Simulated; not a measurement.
Working through a ladder of methods at one geometry of C4H7N, SMILES CC1=C(N)C1

Computed with the Python package of the program (0.2.0).

Interactive session:
```pycon
>>> from pathlib import Path
>>> import dft as az
>>> import numpy as np
>>> mol = (
...     az.Crystal.molecule()
...     .atom("C", (-1.7958, -0.1488, -0.1674))
...     .atom("C", (-0.4158, -0.1641, -0.0564))
...     .atom("C", (0.7242, 0.2452, 0.2929))
...     .atom("N", (1.721, 1.0524, 0.856))
...     .atom("C", (0.7147, -0.993, -0.4534))
...     .atom("H", (-2.3116, -0.9561, 0.2939))
...     .atom("H", (-2.1176, -0.0858, -1.2272))
...     .atom("H", (-2.2033, 0.8136, 0.292))
...     .atom("H", (2.5658, 1.0356, 0.4622))
...     .atom("H", (1.3099, 1.9854, 1.0522))
...     .atom("H", (1.0064, -0.9499, -1.4482))
...     .atom("H", (0.8791, -1.8897, 0.1375))
... )
>>> calculation = mol.calculation().basis(gaussian="cc-pVDZ")
>>> print("functional    E (Ha)        dipole (D)   HOMO (eV)  LUMO (eV)")
functional    E (Ha)        dipole (D)   HOMO (eV)  LUMO (eV)
>>> for name in ["hf", "lda", "hse06", "revpbe"]:
...     summary = calculation.functional(name).forces().orbitals().run(threads=1, backend="cpu", runs_dir="runs").report
...     lines = Path(summary["orbitals_path"]).read_text().splitlines()
...     field_of = lambda key: [line.split("=")[1].strip() for line in lines if line.startswith(key)]
...     orbitals = [(27.211386 * float(e), s, float(n)) for e, s, n in zip(field_of("Ene="), field_of("Spin="), field_of("Occup="))]
...     homo = max(e for e, _, n in orbitals if n > 0.5)
...     lumo = min(e for e, _, n in orbitals if n < 0.5)
...     dipole = 4.803205 * np.linalg.norm(summary["charge_distribution"]["dipole_moment_e_ang"])
...     print(f"{name:10s} {summary['free_energy_ev'] / 27.211386246:14.6f} {dipole:9.3f} {homo:11.3f} {lumo:10.3f}")
...
hf            -209.889544     1.656      -8.202      4.778
lda           -209.356194     1.860      -4.412      0.665
hse06         -211.021191     1.760      -5.126      1.345
revpbe        -211.222292     1.803      -4.301      0.814
```

Caveats:
- Total energies depend on the basis set; only differences at equal settings carry meaning.
- The geometry is a force-field or estimated start, not a minimum of this method, and the basis set is short of its limit. A lower total doesn't mark the better method: functionals have no common bound, and MP2 and coupled cluster aren't variational.
- Levels such as HOMO and LUMO are orbital energies: with these approximate functionals they aren't the ionisation energy and electron affinity, and their gap isn't the fundamental gap.
- hse06 follows the composition of plane-wave codes, whose totals differ by tens of mHa, up to about 0.1 Ha, from the form usual in Gaussian-basis programs (wpbeh).
- Wall time of the script: 13 s on 1 thread of Arm Neoverse V2, with other jobs on the host, peak memory 0.27 GiB.

(Lines on the test bed's own set-up are left out of the output.)
